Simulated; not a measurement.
O–NH–Si⁺, doublet in cc-pVDZ: errors against UCCSDT(Q)

Geometry: that of the O–NH–Si, triplet, kept fixed.

```yaml
atoms:
  - { symbol: O, position_ang: [0.0000, -0.3375, 1.5302] }
  - { symbol: N, position_ang: [0.0000, 0.4474, 0.5290] }
  - { symbol: Si, position_ang: [0.0000, -0.0826, -1.1639] }
  - { symbol: H, position_ang: [0.0000, 1.4397, 0.7914] }
```

Basis cc-pVDZ. Correlated methods freeze the noble-gas cores, which leaves 15 electrons in 44 orbitals. R marks a restricted (for open shells ROHF) determinant, U an unrestricted one.

Full CI isn't at hand for all of this; UCCSDT(Q) serves as the reference, and is uncertain by about the last step of the cluster series. The frozen core follows each run's orbitals, which can shift R against U totals by a few meV.

For open shells CISD is restricted-active-space CI with the open shells as a complete middle space.

* UHF ⟨S²⟩: 0.790
* T1 diagnostic (RCCSD): 0.0489
* largest doubles amplitude (RCCSD): 0.074
* T1 diagnostic (UCCSD): 0.0369

Question: From what is known of these methods and the diagnostics, rank them by the size of their error in total energy against UCCSDT(Q) in cc-pVDZ, smallest first (an estimate: the text doesn't fix the numbers).
A. RHF
B. UCCSD
C. RCCSDT(Q)
D. RMP2
E. CISD

Answer: C (0.15 mEh), B (16.98 mEh), D (51.76 mEh), E (64.53 mEh), A (433.04 mEh).

All errors are against UCCSDT(Q) in cc-pVDZ. Within each family the higher level lies nearer, as is usual though not guaranteed.

Run times: 76 timed runs behind this (inputs of 4 atoms) took 0.88 to 40 s of wall time each (median 7 s), on 1 to 2 threads of AMD EPYC 7R13, plus one NVIDIA H100 GPU for 11 of the runs. Among them: CCSD(T)/cc-pVDZ (10 runs), 7 to 35 s each on one thread; CCSDT(Q)/cc-pVDZ (10 runs), 9.5 to 40 s each on one NVIDIA H100 GPU, with 2 threads. Each time covers all that its run computed. The hosts and some GPUs were shared with other jobs. The program was a development build.
